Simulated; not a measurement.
Reading a saddle point

A first-order saddle point of C$_{2}$H$_{3}$F, singlet, PBE0-D4/def2-TZVP, with one imaginary mode of 1294i cm⁻¹:

```
6
angstrom
H 0.0485 -1.0488 0.0715
C 0.3683 0.2376 0.2963
C -0.1917 -0.2211 -0.8826
F -1.4956 0.1205 -0.9510
H 1.4288 0.0551 0.4378
H -0.1583 0.8566 1.0281
```

Program: an electronic-structure code. Basis: def2-TZVPP and def2-QZVPP. Cores are frozen in the correlated methods. Extrapolation: Hartree–Fock as exp(−7.88 √X), correlation as X^−2.97.

Q: Which contacts change along the imaginary mode, and what lies on either side? (A judgement: the text doesn't fix the answer.)

A: The calculation gives: The step is C₂H₃F ([CH3][C][F]) → C₂H₃F (C=CF). Shortening one way: H1–C3; lengthening the same way: H1–C2.
```tsv
pair	one side (Å)	saddle (Å)	other side (Å)
H1–C3	2.04	1.29	1.08
H1–C2	1.10	1.34	2.14
```

Q: Which side is lower, and how far does the saddle lie above each? (To be estimated.)

A: The calculation gives: The side with H1–C3 short is lower by 53.21 kcal/mol; the saddle lies 70.74 kcal/mol above it and 17.53 kcal/mol above the other (CCSD(T) at an estimated basis limit (MP2 extrapolated from triple and quadruple zeta, plus CCSD(T) − MP2 in triple zeta); electronic energies).

The T1 diagnostic stays at or below 0.018. The restricted Hartree–Fock reference is unstable towards an unrestricted one at one or more of these structures.

Labels in which every atom is bracketed show which atoms are joined, not bond orders.

For scale, one of the runs: CCSD(T)/def2-TZVPP, 135 basis functions, launched by `dft run in.yaml --threads 2 --pin off --events-out ev --progress --plain --max-ram 4352MiB`. The run took 11 s on 2 CPU threads of an Arm Neoverse V1 (shared host), with 0.73 GiB of host memory at its peak.
